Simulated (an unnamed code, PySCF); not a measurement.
Molecule: sum formula Si2H3Cl2, net charge 0, doublet state. It need not be the lowest isomer of its formula. SMILES: Cl[SiH][SiH2]Cl
Coordinates optimised at B3LYP-D3(BJ)/def2-TZVP (unnamed code):
```xyz
7

Cl     2.3247    -1.3550    -0.0839
Si     1.1177     0.3050     0.2451
Si    -1.1104    -0.3105    -0.1441
Cl    -2.2548     1.4041     0.0775
H      1.5942     1.3899    -0.6533
H     -1.3368    -0.8429    -1.5070
H     -1.5479    -1.3055     0.8562
```
Charge 0, spin multiplicity 2.


Property: enthalpy of formation at 298 K (from the atomisation energy, B3LYP-D3(BJ)/def2-TZVP harmonic zero-point and thermal terms from PySCF, and the atoms' enthalpies of formation in the G2/97 table, which holds older values for B and Si; no spin-orbit terms, and no core term in the frozen-core levels), in kcal/mol. Cores are frozen in the correlated levels unless marked. UHF or UKS for open shells. No spin-orbit coupling. Non-relativistic. The coupled-cluster limit lacks core correlation, which all-electron functionals hold. CBS(X,Y): correlation extrapolated as X^-3; Hartree-Fock from the larger set. The bracket is a focal-point correction in the basis named.

```tsv
level	program	enthalpy of formation at 298 K (kcal/mol)	minus last row
HF/cc-pV(D+d)Z	unnamed code	93.7	126.6
HF/aug-cc-pV(Q+d)Z	unnamed code	82.1	115.0
SVWN5/def2-TZVPD	unnamed code	-87.2	-54.3
PBE0-D4/def2-TZVP	unnamed code + dftd4	-29.7	3.2
r2SCANh-D4/def2-TZVPD	unnamed code + dftd4	-34.1	-1.2
r2SCAN0-D4/def2-TZVPD	unnamed code + dftd4	-31.1	1.8
HSE06-D3(BJ)/def2-TZVPD	unnamed code + dftd3	-30.2	2.7
wB97X-V/def2-TZVPD	unnamed code	-35.4	-2.5
MP2/STO-3G	unnamed code	-82.4	-49.5
MP2/6-31G	unnamed code	116.5	149.4
MP2/aug-cc-pV(T+d)Z	unnamed code	-22.9	10.0
MP2/cc-pV(Q+d)Z	unnamed code	-30.1	2.8
MP2/CBS(aug-cc-pV(T+d)Z,aug-cc-pV(Q+d)Z)	unnamed code	-37.7	-4.8
RI-MP2/aug-cc-pV(Q+d)Z	unnamed code	-31.8	1.1
RI-MP2/CBS(aug-cc-pV(T+d)Z,aug-cc-pV(Q+d)Z)	unnamed code	-37.6	-4.7
CCSD/aug-cc-pV(D+d)Z	unnamed code	15.3	48.2
CCSD(T)/aug-cc-pV(T+d)Z	unnamed code	-16.6	16.3
CCSD(T)/cc-pwCVTZ	unnamed code	-13.7	19.2
CCSD(T) with core electrons (1s frozen past Ne)/cc-pwCVTZ	unnamed code	-13.6	19.3
RI-MP2/CBS(aug-cc-pV(T+d)Z,aug-cc-pV(Q+d)Z)+[CCSD(T)-MP2]/aug-cc-pV(D+d)Z	unnamed code	-30.5	2.4
CCSD(T)/CBS(aug-cc-pV(T+d)Z,aug-cc-pV(Q+d)Z)	unnamed code	-32.9	0.0
```
